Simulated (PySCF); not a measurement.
# 3-pyrroline: a tour of settings, part 2 of 2

PySCF 2.14.0. Atoms count from 0.

## (5) Shielding tensors: PBE0/pcSseg-1

The job: settings as JSON, then the geometry in Å.

```
{"job": {"kind": "nmr", "xc": "PBE0", "basis": "pcSseg-1", "pop": false}, "charge": 0, "multiplicity": 1}
C      0.367314     1.168486     0.099083
C     -0.907202     0.829041     0.024391
C     -1.029812    -0.654875    -0.200713
N      0.315425    -1.190519     0.030961
C      1.234148    -0.051843    -0.067088
H      0.782253     2.150264     0.233300
H     -1.767081     1.470552     0.083509
H     -1.315355    -0.850874    -1.243472
H     -1.772829    -1.128226     0.444206
H      0.363598    -1.579276     0.966707
H      2.038559    -0.112258     0.668925
H      1.692179    -0.051158    -1.065836
```

Method: GIAO PBE0/pcSseg-1 NMR shielding, non-relativistic, gas phase.

What it wrote:

```text
coarse grid: 9752 points
cycle   1  E = -211.0102080750  dE =  6.771e-01  |g| = 3.458e-01  |ddm| = 3.028e+00
cycle   2  E = -211.0082262050  dE =  1.982e-03  |g| = 3.763e-01  |ddm| = 7.117e-01
cycle   3  E = -211.0415707547  dE = -3.334e-02  |g| = 4.732e-02  |ddm| = 3.699e-01
cycle   4  E = -211.0419361369  dE = -3.654e-04  |g| = 1.704e-02  |ddm| = 4.106e-02
cycle   5  E = -211.0419943013  dE = -5.816e-05  |g| = 5.772e-03  |ddm| = 1.873e-02
cycle   6  E = -211.0420015435  dE = -7.242e-06  |g| = 4.726e-04  |ddm| = 5.472e-03
final grid: 93432 points
cycle   7  E = -211.0706597567  dE = -2.536e-05  |g| = 7.140e-03  |ddm| = 2.608e-02
cycle   8  E = -211.0706558577  dE =  3.899e-06  |g| = 8.329e-03  |ddm| = 1.322e-02
cycle   9  E = -211.0706729280  dE = -1.707e-05  |g| = 3.953e-04  |ddm| = 7.036e-03
cycle  10  E = -211.0706729535  dE = -2.552e-08  |g| = 1.929e-04  |ddm| = 4.376e-04
cycle  11  E = -211.0706729611  dE = -7.595e-09  |g| = 3.454e-05  |ddm| = 1.759e-04
cycle  12  E = -211.0706729614  dE = -2.332e-10  |g| = 5.852e-06  |ddm| = 3.208e-05
converged SCF energy = -211.0706729614

GIAO shielding tensors (ppm)
atom      isotropic    diamagn.    paramagn.     s11        s22        s33       span
  0 C       48.760     255.445    -206.685    -60.257     61.830    144.707    204.964
  1 C       48.714     255.462    -206.748    -60.330     61.751    144.720    205.049
  2 C      127.422     244.227    -116.804     91.764    133.811    156.693     64.929
  3 N      225.352     318.881     -93.529    170.158    233.321    272.576    102.418
  4 C      127.433     244.221    -116.787     91.816    133.752    156.732     64.916
  5 H       25.584      31.329      -5.745     24.392     25.061     27.300      2.908
  6 H       25.577      31.328      -5.752     24.391     25.059     27.280      2.889
  7 H       27.808      28.499      -0.691     22.721     26.555     34.147     11.426
  8 H       27.913      29.321      -1.407     23.854     26.432     33.455      9.600
  9 H       31.043      32.740      -1.698     21.487     29.833     41.808     20.321
 10 H       27.909      29.312      -1.403     23.857     26.425     33.446      9.590
 11 H       27.804      28.496      -0.692     22.716     26.552     34.146     11.430
```

It took 7.3 s on 1 thread of Arm Neoverse V1, shared host; peak memory 0.55 GiB.

Shifts follow as δ = σ(reference) − σ, with reference shieldings (ppm) from runs at the same level and on the same kind of geometry: ¹H TMS 31.72, ¹³C TMS 186.9, ¹⁵N NH3 267.7. The references are single molecules in the gas phase, so shifts against H2O, NH3, PH3, H3PO4 or CFCl3 are not on the usual liquid scales and can be off by tens of ppm. Atoms listed in one row are averaged.

| atoms | environment | σ (ppm) | δ (ppm) | δ scaled to CDCl3 |
| --- | --- | --- | --- | --- |
| C0, C1 | alkene CH | 48.7 | 138.2 | 133.0 |
| C2, C4 | allylic sp3 CH2 bonded to N | 127.4 | 59.5 | 56.2 |
| H5, H6 | hydrogen on an alkene CH | 25.58 | 6.14 | 5.89 |
| H7, H8, H10, H11 | hydrogen on an allylic sp3 CH2 bonded to N | 27.86 | 3.86 | 3.74 |
| H9 | hydrogen on an amine nitrogen | 31.04 | 0.67 | – |
| N3 | amine nitrogen | 225.4 | 42.4 | – |

The scaled column applies a straight-line fit of computed shieldings to shifts measured in CDCl3 (root-mean-square error 0.16 ppm for H, 1.9 ppm for C).

Ring of atoms C0, C1, C2, N3, C4: NICS(0) -3.5, NICS(1) -3.1, NICS(1)zz -5.7 ppm (means of both faces). The ring holds saturated atoms, so no π current runs round it: these values come from its σ bonds, any local π bonds and neighbouring rings, and say nothing of aromaticity.

## (6) J couplings: wB97X-D/IGLO-III

The job, as its differences from that of step 5:

```diff
@@ -1,2 +1,2 @@
-{"job": {"kind": "nmr", "xc": "PBE0", "basis": "pcSseg-1", "pop": false}, "charge": 0, "multiplicity": 1}
+{"job": {"kind": "j", "xc": "wB97X-D", "basis": "IGLO-III", "scf": {"conv": 1e-06, "guess": "huckel"}}, "charge": 0, "multiplicity": 1}
 C      0.367314     1.168486     0.099083
```

Method: wB97X-D/IGLO-III indirect spin-spin coupling, non-relativistic, gas phase.

What it wrote:

```text
final grid: 93432 points
cycle   1  E = -210.5607958096  dE = -1.376e+00  |g| = 1.896e+00  |ddm| = 2.316e+00
cycle   2  E = -210.6969886869  dE = -1.362e-01  |g| = 1.665e+00  |ddm| = 2.025e+00
cycle   3  E = -211.3609560901  dE = -6.640e-01  |g| = 1.013e-01  |ddm| = 1.189e+00
cycle   4  E = -211.3633621761  dE = -2.406e-03  |g| = 3.684e-02  |ddm| = 1.411e-01
cycle   5  E = -211.3636638737  dE = -3.017e-04  |g| = 1.152e-02  |ddm| = 3.534e-02
cycle   6  E = -211.3636969032  dE = -3.303e-05  |g| = 2.559e-03  |ddm| = 1.299e-02
cycle   7  E = -211.3636987647  dE = -1.862e-06  |g| = 1.061e-03  |ddm| = 4.612e-03
cycle   8  E = -211.3636990999  dE = -3.352e-07  |g| = 3.152e-04  |ddm| = 1.634e-03
converged SCF energy = -211.3636990999

Indirect spin-spin couplings (Hz)
  i      j    bonds     total        FC       PSO       DSO        SD
  0 C    1 C    1     69.427    78.646    -9.421     0.203         -
  0 C    2 C    2      4.961     5.173    -0.206    -0.006         -
  0 C    3 N    2      0.446     0.258     0.123     0.001     0.064
  0 C    4 C    1     32.785    33.954    -1.402     0.233         -
  0 C    5 H    1    146.135   145.338    -0.022     0.819         -
  0 C    6 H    2      4.578     6.096    -0.953    -0.566         -
  0 C    7 H    3      3.464     3.695     0.098    -0.329         -
  0 C    8 H    3      6.270     6.459     0.295    -0.484         -
  0 C    9 H    3     -0.716    -0.588     0.191    -0.319         -
  0 C   10 H    2     -4.145    -3.995     0.006    -0.156         -
  0 C   11 H    2     -3.939    -3.912     0.071    -0.098         -
  1 C    2 C    1     32.654    33.824    -1.402     0.233         -
  1 C    3 N    2      0.440     0.251     0.123     0.001     0.064
  1 C    4 C    2      5.030     5.243    -0.206    -0.007         -
  1 C    5 H    2      4.589     6.109    -0.955    -0.565         -
  1 C    6 H    1    146.071   145.276    -0.025     0.819         -
  1 C    7 H    2     -3.877    -3.850     0.070    -0.097         -
  1 C    8 H    2     -4.161    -4.011     0.006    -0.156         -
  1 C    9 H    3     -0.723    -0.595     0.191    -0.319         -
  1 C   10 H    3      6.249     6.437     0.295    -0.483         -
  1 C   11 H    3      3.453     3.685     0.098    -0.330         -
  2 C    3 N    1     -1.313    -0.448    -0.027    -0.091    -0.746
  2 C    4 C    2      2.717     3.074    -0.356    -0.000         -
  2 C    5 H    3      8.775     8.795     0.537    -0.557         -
  2 C    6 H    2      9.163     9.306     0.154    -0.297         -
  2 C    7 H    1    120.083   118.804     0.356     0.922         -
  2 C    8 H    1    120.407   119.090     0.413     0.903         -
  2 C    9 H    2     -2.084    -2.002     0.215    -0.297         -
  2 C   10 H    3      4.613     4.670     0.454    -0.511         -
  2 C   11 H    3     -1.471    -1.377     0.153    -0.248         -
  3 N    4 C    1     -1.304    -0.437    -0.028    -0.091    -0.748
  3 N    5 H    3     -1.629    -1.649    -0.217     0.221     0.016
  3 N    6 H    3     -1.631    -1.650    -0.217     0.221     0.016
  3 N    7 H    2     -5.919    -5.915    -0.079     0.043     0.030
  3 N    8 H    2      0.039     0.162    -0.214     0.085     0.006
  3 N    9 H    1    -59.346   -56.259    -2.594    -0.366    -0.128
  3 N   10 H    2      0.041     0.165    -0.214     0.085     0.005
  3 N   11 H    2     -5.855    -5.851    -0.078     0.043     0.031
  4 C    5 H    2      9.099     9.242     0.155    -0.298         -
  4 C    6 H    3      8.797     8.817     0.537    -0.557         -
  4 C    7 H    3     -1.482    -1.387     0.153    -0.248         -
  4 C    8 H    3      4.613     4.669     0.454    -0.511         -
  4 C    9 H    2     -2.075    -1.994     0.216    -0.297         -
  4 C   10 H    1    119.495   118.179     0.413     0.902         -
  4 C   11 H    1    120.144   118.865     0.356     0.922         -
  5 H    6 H    3      5.582     5.872     0.948    -1.238         -
  5 H    7 H    4     -3.088    -3.017     1.830    -1.902         -
  5 H    8 H    4     -1.620    -1.562     1.991    -2.050         -
  5 H    9 H    4     -0.154    -0.076     1.826    -1.904         -
  5 H   10 H    3      2.382     2.421     0.690    -0.729         -
  5 H   11 H    3      1.712     1.745     1.135    -1.168         -
  6 H    7 H    3      1.704     1.738     1.132    -1.165         -
  6 H    8 H    3      2.378     2.417     0.689    -0.728         -
  6 H    9 H    4     -0.159    -0.080     1.825    -1.903         -
  6 H   10 H    4     -1.611    -1.553     1.990    -2.048         -
  6 H   11 H    4     -3.087    -3.015     1.830    -1.902         -
  7 H    8 H    2    -13.908   -13.967     2.273    -2.214         -
  7 H    9 H    3      9.060     9.102     3.162    -3.205         -
  7 H   10 H    4      3.448     3.488     2.162    -2.203         -
  7 H   11 H    4      7.117     7.212     0.103    -0.197         -
  8 H    9 H    3      8.275     8.306    -0.366     0.336         -
  8 H   10 H    4      0.273     0.306     1.744    -1.777         -
  8 H   11 H    4      3.446     3.486     2.163    -2.203         -
  9 H   10 H    3      8.267     8.298    -0.362     0.331         -
  9 H   11 H    3      9.035     9.077     3.161    -3.204         -
 10 H   11 H    2    -13.827   -13.886     2.269    -2.210         -
```

Wall time 35 s (1 thread of Arm Neoverse V1, shared host); peak memory 1.1 GiB.

This run: J(C0,H5) 146.1 Hz, J(C2,H7) 120.0 Hz, J(C0,C1) 69.4 Hz (means over like pairs).

## (7) Side by side: spin-spin couplings

Couplings (Hz), each a mean over the pairs like the one named, with basis size and wall time:

| run | C0–H5 | C2–H7 | C0–C1 | N3–H9 | C0–C4 | H7–H8 | C2–H5 | functions | time |
| --- | --- | --- | --- | --- | --- | --- | --- | --- | --- |
| PBE0/3-21G | 117.5 | 107.2 | 67.8 | -47.1 | 34.2 | -15.7 | 6.8 | 59 | 8.7 s |
| wB97X-D/IGLO-III | 146.1 | 120.0 | 69.4 | -59.3 | 32.7 | -13.9 | 8.8 | 245 | 35 s |

## (8) Summary of results

What follows sums up all 2 parts.

```
                                                               quantity                                            value
                             largest coupling of the table (PBE0/3-21G)   ¹J(C,H) C0–H5, 117.5 Hz (mean over like pairs)
¹³C shifts against TMS (PBE0/pcSseg-1, means over atoms taken as alike)                                  138.2, 59.5 ppm
 ¹H shifts against TMS (PBE0/pcSseg-1, means over atoms taken as alike)                             6.14, 3.86, 0.67 ppm
                                 ¹⁵N shifts against NH3 (PBE0/pcSseg-1)                                         42.4 ppm
                                range of J(C0,H5), mean over like pairs                                117.5 to 146.1 Hz
                                          property runs in this session  5, of which 2 failed and 0 gave unsound results
```

Single values in the summary come from the first sound run of each kind (PBE0/3-21G; PBE0/pcSseg-1), which need not be the best level. The basis of PBE0/3-21G has no polarisation functions, so its couplings are far from converged. Of the pairs tabulated at PBE0/3-21G, C0–H5 (mean over like pairs) couples most strongly (117.5 Hz; Fermi contact 116.3 Hz). Couplings across rotatable bonds belong to this one conformer; where others are populated, the observed values are averages. The most deshielded carbon is C0, C1 (mean) (alkene CH), at 138.2 ppm: an sp2 carbon of a C=C bond. H5, H6 (mean) (hydrogen on an alkene CH) lies farthest downfield among hydrogen, at 6.14 ppm; attached to an sp2 carbon and in the plane of the double bond. At PBE0/pcSseg-1: Shielding is most anisotropic at C0, C1 (span 205 ppm, paramagnetic term -207 ppm). The coupling C0–H5, as a mean over pairs of its kind, runs from 117.5 Hz (PBE0/3-21G) to 146.1 Hz (wB97X-D/IGLO-III). Couplings from bases without tight functions are rough.
